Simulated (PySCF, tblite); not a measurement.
# C₅H₄O: diradical character, part 3 of 4

tblite 0.8.0 and PySCF 2.14.0. Atoms count from 0. Earlier steps stand in the parts before.

## 13. Diradical character: LC-wPBE/def2-SVP, other SCF options, geometry of multiplicity 3

What the job is given:

```
{"job": {"kind": "bs", "xc": "LC-wPBE", "basis": "def2-SVP", "rks": true, "grid": 1, "scf": {"max_cycle": 89}}, "charge": 0, "high_spin_multiplicity": 3}
C     -0.635986    -0.553369     0.076394
C     -0.835102     0.182795     0.095099
C     -0.212674     0.551723     0.147287
C      0.360034     0.038017     0.159265
O      1.032260     0.242342     0.205960
C      0.087832    -0.657384     0.114897
H     -1.369400     0.397142     0.072588
H     -0.138309     1.122879     0.175801
H      1.335771    -0.168225     0.208184
H      0.384975    -1.150994     0.111789
```

With the program's defaults for keys left out, this is: LC-wPBE/def2-SVP high-spin, broken-symmetry and restricted single points, gas phase.

Output:

```text
high-spin state, multiplicity 3
final grid: 40968 points
cycle   1  E = -253.6395399676  dE =  2.718e+01  |g| = 2.089e+00  |ddm| = 9.017e+01
cycle   2  E = -250.0513327175  dE =  3.588e+00  |g| = 3.463e+00  |ddm| = 5.253e+02
cycle   3  E = -254.8647964732  dE = -4.813e+00  |g| = 5.312e-01  |ddm| = 5.010e+02
cycle   4  E = -254.9655457443  dE = -1.007e-01  |g| = 1.597e-01  |ddm| = 4.631e+01
cycle   5  E = -254.9743216685  dE = -8.776e-03  |g| = 4.464e-02  |ddm| = 2.189e+01
cycle   6  E = -254.9755144552  dE = -1.193e-03  |g| = 1.862e-02  |ddm| = 2.089e+01
cycle   7  E = -254.9758113345  dE = -2.969e-04  |g| = 9.105e-03  |ddm| = 1.210e+01
cycle   8  E = -254.9759177114  dE = -1.064e-04  |g| = 3.052e-03  |ddm| = 1.068e+01
cycle   9  E = -254.9759387334  dE = -2.102e-05  |g| = 9.174e-04  |ddm| = 5.598e+00
cycle  10  E = -254.9759413209  dE = -2.588e-06  |g| = 4.294e-04  |ddm| = 1.704e+00
cycle  11  E = -254.9759420650  dE = -7.441e-07  |g| = 1.845e-04  |ddm| = 8.296e-01
cycle  12  E = -254.9759422070  dE = -1.420e-07  |g| = 9.022e-05  |ddm| = 2.828e-01
cycle  13  E = -254.9759422058  dE =  1.184e-09  |g| = 2.394e-05  |ddm| = 1.148e-01
converged SCF energy = -254.9759422058

broken-symmetry state, M_S = 0, start: spins of the second site flipped
final grid: 40968 points
cycle   1  E = -254.9684773063  dE = -2.053e-03  |g| = 1.385e-02  |ddm| = 7.361e+00
cycle   2  E = -254.9686487193  dE = -1.714e-04  |g| = 4.318e-03  |ddm| = 2.418e+00
cycle   3  E = -254.9686828516  dE = -3.413e-05  |g| = 2.246e-03  |ddm| = 2.243e+00
cycle   4  E = -254.9686910465  dE = -8.195e-06  |g| = 1.262e-03  |ddm| = 4.090e-01
cycle   5  E = -254.9687041317  dE = -1.309e-05  |g| = 1.290e-03  |ddm| = 8.152e-01
cycle   6  E = -254.9687063382  dE = -2.206e-06  |g| = 1.311e-03  |ddm| = 5.270e-02
cycle   7  E = -254.9686799336  dE =  2.640e-05  |g| = 8.715e-04  |ddm| = 3.787e-01
cycle   8  E = -254.9686688243  dE =  1.111e-05  |g| = 4.722e-04  |ddm| = 5.083e-01
cycle   9  E = -254.9686675426  dE =  1.282e-06  |g| = 1.509e-04  |ddm| = 5.955e-01
cycle  10  E = -254.9686675915  dE = -4.896e-08  |g| = 6.734e-05  |ddm| = 2.573e-01
cycle  11  E = -254.9686676036  dE = -1.211e-08  |g| = 2.903e-05  |ddm| = 6.771e-02
cycle  12  E = -254.9686676065  dE = -2.836e-09  |g| = 1.081e-05  |ddm| = 2.713e-02
converged SCF energy = -254.9686676065

<S^2> high spin = 2.0035, broken symmetry = 1.0033
E(HS) - E(BS) = -1596.59 cm-1
J_noodleman = 1596.59 cm-1
J_unprojected = 798.30 cm-1
J_yamaguchi = 1596.33 cm-1

restricted closed-shell singlet
final grid: 40968 points
cycle   1  E = -254.9832871285  dE = -1.132e-02  |g| = 3.829e-01  |ddm| = 2.169e+01
cycle   2  E = -254.9861523709  dE = -2.865e-03  |g| = 3.551e-01  |ddm| = 2.380e+01
cycle   3  E = -255.0032698814  dE = -1.712e-02  |g| = 2.077e-02  |ddm| = 1.078e+01
cycle   4  E = -255.0033284642  dE = -5.858e-05  |g| = 3.843e-03  |ddm| = 5.601e-01
cycle   5  E = -255.0033327755  dE = -4.311e-06  |g| = 1.720e-03  |ddm| = 1.318e-01
cycle   6  E = -255.0033337863  dE = -1.011e-06  |g| = 4.807e-04  |ddm| = 7.668e-02
cycle   7  E = -255.0033339181  dE = -1.319e-07  |g| = 1.903e-04  |ddm| = 3.630e-02
cycle   8  E = -255.0033339393  dE = -2.114e-08  |g| = 6.922e-05  |ddm| = 1.668e-02
cycle   9  E = -255.0033339454  dE = -6.131e-09  |g| = 3.198e-05  |ddm| = 1.006e-02
converged SCF energy = -255.0033339454
```

Wall time 30 s (1 thread of Arm Neoverse N1, shared host); peak memory 0.49 GiB.

Diagnosis: the input is at fault (coordinates in angstrom read as bohr), so its values are no properties of the molecule.

## 14. Diradical character: CASSCF and SC-NEVPT2/def2-SVP (2,2), geometry of multiplicity 1

What the job is given:

```
{"job": {"kind": "cas", "basis": "def2-SVP", "active": "magnetic"}, "charge": 0, "high_spin_multiplicity": 3}
C     -1.189444    -1.058006     0.147725
C     -1.569541     0.332296     0.183804
C     -0.391225     1.054276     0.279495
C      0.675612     0.108989     0.300841
O      1.955129     0.455451     0.383080
C      0.153672    -1.245124     0.217529
H     -2.582142     0.731769     0.143851
H     -0.271420     2.135262     0.330136
H      2.507462    -0.335597     0.385136
H      0.729662    -2.170006     0.212048
```

Method: CASSCF and SC-NEVPT2/def2-SVP spin states, gas phase.

Output:

```text
start orbitals: natural orbitals of the high-spin HF determinant (converged)
active space: 2 electrons in 2 orbitals, 20 closed; orbitals optimised for multiplicities 3 1
macro   0  E = -266.1718956771  dE =  0.000e+00  |g| = 1.299e-01
macro   1  E = -266.1776306892  dE = -5.735e-03  |g| = 7.014e-02
macro   2  E = -266.1805056545  dE = -2.875e-03  |g| = 4.707e-02
macro   3  E = -266.1809038929  dE = -3.982e-04  |g| = 2.597e-02
macro   4  E = -266.1810936001  dE = -1.897e-04  |g| = 1.200e-02
macro   5  E = -266.1811616621  dE = -6.806e-05  |g| = 1.070e-02
macro   6  E = -266.1812018731  dE = -4.021e-05  |g| = 6.535e-03
macro   7  E = -266.1812119339  dE = -1.006e-05  |g| = 2.939e-03
macro   8  E = -266.1812144634  dE = -2.529e-06  |g| = 1.433e-03
macro   9  E = -266.1812150772  dE = -6.138e-07  |g| = 7.525e-04
macro  10  E = -266.1812152026  dE = -1.254e-07  |g| = 3.668e-04
macro  11  E = -266.1812152300  dE = -2.736e-08  |g| = 1.779e-04
CASSCF converged, mean energy = -266.1812152300
2S+1 = 3  root 0  E(CAS) = -266.18872223  E(NEVPT2) = -266.98530286  occupations 1.000 1.000
2S+1 = 1  root 0  E(CAS) = -266.17370823  E(NEVPT2) = -266.97071365  occupations 1.005 0.995
2S+1 = 1  root 1  E(CAS) = -266.01382391  E(NEVPT2) = -266.99696253  occupations 1.975 0.025
2S+1 = 1  root 2  E(CAS) = -265.94565542  E(NEVPT2) = -266.95960210  occupations 1.975 0.025
D(spin-spin) = 0.1482 cm-1, E/D = 0.157
D(spin-orbit) = -0.0005 cm-1, D(total) = 0.1481 cm-1, E/D = 0.159
```

It took 6 s on 1 thread of Arm Neoverse N1, shared host; peak memory 0.49 GiB.


## 15. Diradical character: CASSCF and SC-NEVPT2/def2-SVP (6,6), geometry of multiplicity 1

Settings changed since step 14:

```diff
@@ -1,2 +1,2 @@
-{"job": {"kind": "cas", "basis": "def2-SVP", "active": "magnetic"}, "charge": 0, "high_spin_multiplicity": 3}
+{"job": {"kind": "cas", "basis": "def2-SVP", "active": "natural", "max": 8}, "charge": 0, "high_spin_multiplicity": 3}
 C     -1.189444    -1.058006     0.147725
```

With the program's defaults for keys left out, this is: CASSCF and SC-NEVPT2/def2-SVP spin states, gas phase.

Output:

```text
start orbitals: natural orbitals of the high-spin HF determinant (converged)
active space: 6 electrons in 6 orbitals, 18 closed; orbitals optimised for multiplicities 3 1
macro   0  E = -266.2356766894  dE =  0.000e+00  |g| = 1.042e-01
macro   1  E = -266.2385839693  dE = -2.907e-03  |g| = 2.814e-02
macro   2  E = -266.2388756411  dE = -2.917e-04  |g| = 9.511e-03
macro   3  E = -266.2388916337  dE = -1.599e-05  |g| = 3.596e-03
macro   4  E = -266.2388935233  dE = -1.890e-06  |g| = 1.828e-03
macro   5  E = -266.2388937329  dE = -2.096e-07  |g| = 3.086e-04
macro   6  E = -266.2388937465  dE = -1.359e-08  |g| = 9.668e-05
CASSCF converged, mean energy = -266.2388937465
2S+1 = 3  root 0  E(CAS) = -266.24658934  E(NEVPT2) = -266.98895284  occupations 1.937 1.895 1.014 1.000 0.084 0.069
2S+1 = 3  root 1  E(CAS) = -266.19577501  E(NEVPT2) = -266.94051033  occupations 1.922 1.825 1.035 1.000 0.119 0.100
2S+1 = 1  root 0  E(CAS) = -266.23119816  E(NEVPT2) = -266.97280463  occupations 1.934 1.897 1.010 0.998 0.087 0.074
2S+1 = 1  root 1  E(CAS) = -266.17982777  E(NEVPT2) = -266.93201374  occupations 1.934 1.847 1.036 0.999 0.110 0.075
2S+1 = 1  root 2  E(CAS) = -266.16626393  E(NEVPT2) = -266.92662979  occupations 1.920 1.822 1.815 0.295 0.080 0.068
D(spin-spin) = 0.3077 cm-1, E/D = 0.012
D(spin-orbit) = 0.0020 cm-1, D(total) = 0.3097 cm-1, E/D = 0.012
```

It took 4.2 s on 1 thread of Arm Neoverse N1, shared host; peak memory 0.49 GiB.

In short:

| quantity | value |
| --- | --- |
| J (CASSCF) | 1689 cm⁻¹ |
| J (NEVPT2) | 1772 cm⁻¹ |
| low less high spin (NEVPT2) | 10.1 kcal/mol |
| diradical index y0 | 1.00 |
| zero-field D | 0.310 cm⁻¹ |

## 16. Diradical character: HF/def2-SVP, geometry of multiplicity 1

Settings changed since step 15:

```diff
@@ -1,2 +1,2 @@
-{"job": {"kind": "cas", "basis": "def2-SVP", "active": "natural", "max": 8}, "charge": 0, "high_spin_multiplicity": 3}
+{"job": {"kind": "bs", "xc": "HF", "basis": "def2-SVP", "rks": true, "grid": 1}, "charge": 0, "high_spin_multiplicity": 3}
 C     -1.189444    -1.058006     0.147725
```

Method: HF/def2-SVP high-spin, broken-symmetry and restricted single points, gas phase.

Output:

```text
high-spin state, multiplicity 3
final grid: 88736 points
cycle   1  E = -266.0716054899  dE =  1.668e+00  |g| = 4.150e-01  |ddm| = 2.542e+00
cycle   2  E = -266.1758478126  dE = -1.042e-01  |g| = 1.930e-01  |ddm| = 6.852e-01
cycle   3  E = -266.1961132258  dE = -2.027e-02  |g| = 7.359e-02  |ddm| = 2.836e-01
cycle   4  E = -266.2024590367  dE = -6.346e-03  |g| = 3.025e-02  |ddm| = 1.470e-01
cycle   5  E = -266.2045565219  dE = -2.097e-03  |g| = 2.198e-02  |ddm| = 7.077e-02
cycle   6  E = -266.2062446247  dE = -1.688e-03  |g| = 1.505e-02  |ddm| = 7.308e-02
cycle   7  E = -266.2076006104  dE = -1.356e-03  |g| = 8.786e-03  |ddm| = 9.313e-02
cycle   8  E = -266.2080920556  dE = -4.914e-04  |g| = 4.387e-03  |ddm| = 6.689e-02
cycle   9  E = -266.2081838241  dE = -9.177e-05  |g| = 2.654e-03  |ddm| = 2.726e-02
cycle  10  E = -266.2082133844  dE = -2.956e-05  |g| = 2.088e-03  |ddm| = 1.091e-02
cycle  11  E = -266.2082388552  dE = -2.547e-05  |g| = 1.792e-03  |ddm| = 9.615e-03
cycle  12  E = -266.2082706833  dE = -3.183e-05  |g| = 1.465e-03  |ddm| = 1.354e-02
cycle  13  E = -266.2083059903  dE = -3.531e-05  |g| = 8.741e-04  |ddm| = 2.191e-02
cycle  14  E = -266.2083170792  dE = -1.109e-05  |g| = 4.454e-04  |ddm| = 1.418e-02
cycle  15  E = -266.2083186492  dE = -1.570e-06  |g| = 2.107e-04  |ddm| = 4.812e-03
cycle  16  E = -266.2083189033  dE = -2.540e-07  |g| = 8.778e-05  |ddm| = 2.091e-03
cycle  17  E = -266.2083189291  dE = -2.579e-08  |g| = 4.680e-05  |ddm| = 5.363e-04
cycle  18  E = -266.2083189351  dE = -6.035e-09  |g| = 2.985e-05  |ddm| = 2.404e-04
converged SCF energy = -266.2083189351

broken-symmetry state, M_S = 0, start: spins of the second site flipped
final grid: 40968 points
cycle   1  E = -266.1852988893  dE = -1.348e-02  |g| = 4.431e-02  |ddm| = 2.503e-01
cycle   2  E = -266.1883729336  dE = -3.074e-03  |g| = 2.414e-02  |ddm| = 9.625e-02
cycle   3  E = -266.1896933066  dE = -1.320e-03  |g| = 1.584e-02  |ddm| = 5.948e-02
cycle   4  E = -266.1903170741  dE = -6.238e-04  |g| = 1.051e-02  |ddm| = 4.064e-02
cycle   5  E = -266.1908635936  dE = -5.465e-04  |g| = 8.740e-03  |ddm| = 4.215e-02
cycle   6  E = -266.1912545466  dE = -3.910e-04  |g| = 8.078e-03  |ddm| = 3.187e-02
cycle   7  E = -266.1919760558  dE = -7.215e-04  |g| = 7.200e-03  |ddm| = 6.351e-02
cycle   8  E = -266.1927340484  dE = -7.580e-04  |g| = 6.548e-03  |ddm| = 7.450e-02
cycle   9  E = -266.1930210634  dE = -2.870e-04  |g| = 6.317e-03  |ddm| = 3.025e-02
cycle  10  E = -266.1932912845  dE = -2.702e-04  |g| = 6.288e-03  |ddm| = 2.845e-02
cycle  11  E = -266.1936270022  dE = -3.357e-04  |g| = 6.223e-03  |ddm| = 3.559e-02
cycle  12  E = -266.1942168358  dE = -5.898e-04  |g| = 6.168e-03  |ddm| = 6.374e-02
cycle  13  E = -266.1950403149  dE = -8.235e-04  |g| = 5.768e-03  |ddm| = 9.334e-02
cycle  14  E = -266.1956451126  dE = -6.048e-04  |g| = 5.973e-03  |ddm| = 8.125e-02
cycle  15  E = -266.1919673397  dE =  3.678e-03  |g| = 3.918e-02  |ddm| = 4.643e-01
cycle  16  E = -266.1953859542  dE = -3.419e-03  |g| = 1.748e-02  |ddm| = 1.575e-01
cycle  17  E = -266.1962881339  dE = -9.022e-04  |g| = 1.141e-03  |ddm| = 1.692e-01
cycle  18  E = -266.1962947167  dE = -6.583e-06  |g| = 1.837e-03  |ddm| = 3.552e-02
cycle  19  E = -266.1963028129  dE = -8.096e-06  |g| = 2.932e-04  |ddm| = 1.882e-02
cycle  20  E = -266.1963031922  dE = -3.793e-07  |g| = 2.988e-04  |ddm| = 7.860e-03
cycle  21  E = -266.1963036071  dE = -4.149e-07  |g| = 4.476e-05  |ddm| = 3.200e-03
cycle  22  E = -266.1963036102  dE = -3.093e-09  |g| = 3.192e-05  |ddm| = 5.643e-04
converged SCF energy = -266.1963036102

<S^2> high spin = 2.2096, broken symmetry = 1.2778
E(HS) - E(BS) = -2637.06 cm-1
J_noodleman = 2637.06 cm-1
J_unprojected = 1318.53 cm-1
J_yamaguchi = 2830.09 cm-1

restricted closed-shell singlet
final grid: 40968 points
cycle   1  E = -266.1057279986  dE = -5.195e-02  |g| = 2.921e-01  |ddm| = 1.625e+00
cycle   2  E = -266.1185971364  dE = -1.287e-02  |g| = 2.017e-01  |ddm| = 6.408e-01
cycle   3  E = -266.1294359002  dE = -1.084e-02  |g| = 2.101e-02  |ddm| = 2.643e-01
cycle   4  E = -266.1297922858  dE = -3.564e-04  |g| = 1.302e-02  |ddm| = 3.827e-02
cycle   5  E = -266.1299964453  dE = -2.042e-04  |g| = 5.550e-03  |ddm| = 3.848e-02
cycle   6  E = -266.1300803139  dE = -8.387e-05  |g| = 3.752e-03  |ddm| = 2.739e-02
cycle   7  E = -266.1301205796  dE = -4.027e-05  |g| = 1.989e-03  |ddm| = 2.107e-02
cycle   8  E = -266.1301372084  dE = -1.663e-05  |g| = 5.984e-04  |ddm| = 2.040e-02
cycle   9  E = -266.1301379284  dE = -7.200e-07  |g| = 2.430e-04  |ddm| = 3.730e-03
cycle  10  E = -266.1301380469  dE = -1.185e-07  |g| = 1.672e-04  |ddm| = 1.174e-03
cycle  11  E = -266.1301381218  dE = -7.498e-08  |g| = 1.278e-04  |ddm| = 8.560e-04
cycle  12  E = -266.1301381841  dE = -6.222e-08  |g| = 1.161e-04  |ddm| = 7.119e-04
cycle  13  E = -266.1301383116  dE = -1.275e-07  |g| = 9.511e-05  |ddm| = 1.719e-03
cycle  14  E = -266.1301384768  dE = -1.652e-07  |g| = 4.578e-05  |ddm| = 3.481e-03
cycle  15  E = -266.1301385156  dE = -3.878e-08  |g| = 1.202e-05  |ddm| = 2.345e-03
cycle  16  E = -266.1301385164  dE = -8.031e-10  |g| = 4.349e-06  |ddm| = 3.243e-04
converged SCF energy = -266.1301385164
```

Wall time 4.5 s (1 thread of Arm Neoverse N1, shared host); peak memory 0.49 GiB.

The high-spin determinant is itself spin-contaminated (⟨S²⟩ 2.21 against 2.00), which the projection doesn't allow for.

In short:

| quantity | value |
| --- | --- |
| J (Yamaguchi) | 2830 cm⁻¹ |
| low less high spin, projected | 17.9 kcal/mol |
| closed shell less high spin (no spin gap: the broken-symmetry state lies far lower) | 49.1 kcal/mol |

## 17. Diradical character: BHandHLYP/def2-SVP, geometry of multiplicity 1

Settings changed since step 16:

```diff
@@ -1,2 +1,2 @@
-{"job": {"kind": "bs", "xc": "HF", "basis": "def2-SVP", "rks": true, "grid": 1}, "charge": 0, "high_spin_multiplicity": 3}
+{"job": {"kind": "bs", "xc": "BHandHLYP", "basis": "def2-SVP", "rks": true, "grid": 1}, "charge": 0, "high_spin_multiplicity": 3}
 C     -1.189444    -1.058006     0.147725
```

Method: BHandHLYP/def2-SVP high-spin, broken-symmetry and restricted single points, gas phase.

Output:

```text
high-spin state, multiplicity 3
final grid: 40968 points
cycle   1  E = -267.6486555828  dE = -1.455e-02  |g| = 4.720e-02  |ddm| = 4.779e-01
cycle   2  E = -267.6510833346  dE = -2.428e-03  |g| = 3.294e-02  |ddm| = 1.153e-01
cycle   3  E = -267.6520764409  dE = -9.931e-04  |g| = 1.496e-02  |ddm| = 4.354e-02
cycle   4  E = -267.6528240577  dE = -7.476e-04  |g| = 9.848e-03  |ddm| = 5.687e-02
cycle   5  E = -267.6530834904  dE = -2.594e-04  |g| = 4.273e-03  |ddm| = 3.511e-02
cycle   6  E = -267.6531504709  dE = -6.698e-05  |g| = 1.696e-03  |ddm| = 2.335e-02
cycle   7  E = -267.6531586183  dE = -8.147e-06  |g| = 1.245e-03  |ddm| = 5.706e-03
cycle   8  E = -267.6531626910  dE = -4.073e-06  |g| = 7.104e-04  |ddm| = 3.541e-03
cycle   9  E = -267.6531665354  dE = -3.844e-06  |g| = 5.427e-04  |ddm| = 4.537e-03
cycle  10  E = -267.6531680342  dE = -1.499e-06  |g| = 3.439e-04  |ddm| = 2.568e-03
cycle  11  E = -267.6531692900  dE = -1.256e-06  |g| = 1.641e-04  |ddm| = 3.710e-03
cycle  12  E = -267.6531695113  dE = -2.213e-07  |g| = 9.064e-05  |ddm| = 1.644e-03
cycle  13  E = -267.6531695388  dE = -2.749e-08  |g| = 2.944e-05  |ddm| = 5.649e-04
cycle  14  E = -267.6531695417  dE = -2.953e-09  |g| = 1.710e-05  |ddm| = 1.696e-04
converged SCF energy = -267.6531695417

broken-symmetry state, M_S = 0, start: spins of the second site flipped
final grid: 40968 points
cycle   1  E = -267.6442434872  dE = -4.587e-03  |g| = 1.992e-02  |ddm| = 1.710e-01
cycle   2  E = -267.6448584174  dE = -6.149e-04  |g| = 1.321e-02  |ddm| = 5.345e-02
cycle   3  E = -267.6450596351  dE = -2.012e-04  |g| = 9.055e-03  |ddm| = 2.346e-02
cycle   4  E = -267.6452574647  dE = -1.978e-04  |g| = 4.555e-03  |ddm| = 2.580e-02
cycle   5  E = -267.6453474480  dE = -8.998e-05  |g| = 3.645e-03  |ddm| = 1.627e-02
cycle   6  E = -267.6454572893  dE = -1.098e-04  |g| = 2.475e-03  |ddm| = 2.590e-02
cycle   7  E = -267.6455170811  dE = -5.979e-05  |g| = 1.600e-03  |ddm| = 2.141e-02
cycle   8  E = -267.6455489384  dE = -3.186e-05  |g| = 8.705e-04  |ddm| = 2.070e-02
cycle   9  E = -267.6455550282  dE = -6.090e-06  |g| = 4.716e-04  |ddm| = 9.246e-03
cycle  10  E = -267.6455560534  dE = -1.025e-06  |g| = 3.104e-04  |ddm| = 2.478e-03
cycle  11  E = -267.6455566486  dE = -5.952e-07  |g| = 1.232e-04  |ddm| = 2.983e-03
cycle  12  E = -267.6455567082  dE = -5.958e-08  |g| = 6.694e-05  |ddm| = 6.443e-04
cycle  13  E = -267.6455567219  dE = -1.366e-08  |g| = 3.552e-05  |ddm| = 3.867e-04
cycle  14  E = -267.6455567254  dE = -3.554e-09  |g| = 1.879e-05  |ddm| = 1.345e-04
converged SCF energy = -267.6455567254

<S^2> high spin = 2.0375, broken symmetry = 1.0194
E(HS) - E(BS) = -1670.82 cm-1
J_noodleman = 1670.82 cm-1
J_unprojected = 835.41 cm-1
J_yamaguchi = 1641.21 cm-1

restricted closed-shell singlet
final grid: 40968 points
cycle   1  E = -266.8586728782  dE =  6.611e-01  |g| = 1.402e+00  |ddm| = 2.502e+00
cycle   2  E = -264.5595140745  dE =  2.299e+00  |g| = 3.272e+00  |ddm| = 4.799e+00
cycle   3  E = -267.2971478675  dE = -2.738e+00  |g| = 1.008e+00  |ddm| = 3.339e+00
cycle   4  E = -267.5098401908  dE = -2.127e-01  |g| = 5.234e-01  |ddm| = 1.060e+00
cycle   5  E = -267.5787804275  dE = -6.894e-02  |g| = 2.029e-01  |ddm| = 6.147e-01
cycle   6  E = -267.5940230474  dE = -1.524e-02  |g| = 6.346e-02  |ddm| = 5.033e-01
cycle   7  E = -267.5955032002  dE = -1.480e-03  |g| = 3.399e-02  |ddm| = 1.030e-01
cycle   8  E = -267.5960933858  dE = -5.902e-04  |g| = 1.821e-02  |ddm| = 7.094e-02
cycle   9  E = -267.5965744224  dE = -4.810e-04  |g| = 1.214e-02  |ddm| = 9.111e-02
cycle  10  E = -267.5968648879  dE = -2.905e-04  |g| = 7.013e-03  |ddm| = 8.488e-02
cycle  11  E = -267.5970566114  dE = -1.917e-04  |g| = 6.172e-03  |ddm| = 6.897e-02
cycle  12  E = -267.5971258400  dE = -6.923e-05  |g| = 6.180e-03  |ddm| = 2.547e-02
cycle  13  E = -267.5971380851  dE = -1.225e-05  |g| = 6.011e-03  |ddm| = 4.864e-03
cycle  14  E = -267.5969709818  dE =  1.671e-04  |g| = 5.074e-03  |ddm| = 6.042e-02
cycle  15  E = -267.5967089539  dE =  2.620e-04  |g| = 5.548e-03  |ddm| = 1.020e-01
cycle  16  E = -267.5955666376  dE =  1.142e-03  |g| = 3.895e-02  |ddm| = 5.310e-01
cycle  17  E = -267.5957348554  dE = -1.682e-04  |g| = 3.070e-02  |ddm| = 7.884e-02
cycle  18  E = -267.5948693386  dE =  8.655e-04  |g| = 6.200e-02  |ddm| = 2.209e-01
cycle  19  E = -267.5955306615  dE = -6.613e-04  |g| = 3.974e-02  |ddm| = 1.327e-01
cycle  20  E = -267.5955457544  dE = -1.509e-05  |g| = 3.910e-02  |ddm| = 2.541e-03
cycle  21  E = -267.5955972038  dE = -5.145e-05  |g| = 3.704e-02  |ddm| = 9.046e-03
cycle  22  E = -267.5963163951  dE = -7.192e-04  |g| = 2.966e-03  |ddm| = 3.541e-01
cycle  23  E = -267.5960531035  dE =  2.633e-04  |g| = 6.539e-03  |ddm| = 2.641e-01
cycle  24  E = -267.5960752421  dE = -2.214e-05  |g| = 9.624e-04  |ddm| = 4.337e-02
cycle  25  E = -267.5960682496  dE =  6.992e-06  |g| = 9.080e-04  |ddm| = 4.208e-02
cycle  26  E = -267.5960685204  dE = -2.708e-07  |g| = 8.954e-05  |ddm| = 3.097e-03
cycle  27  E = -267.5960685154  dE =  5.013e-09  |g| = 6.081e-05  |ddm| = 9.344e-04
converged SCF energy = -267.5960685154
```

Run time: 19 s. Hardware: 1 thread of Arm Neoverse N1, shared host; peak memory 0.49 GiB.

From this job:

```csv
quantity,value
J (Yamaguchi),1641 cm⁻¹
"low less high spin, projected",9.6 kcal/mol
closed shell less high spin (no spin gap: the broken-symmetry state lies far lower),35.8 kcal/mol
```

[end of part 3 of 4]
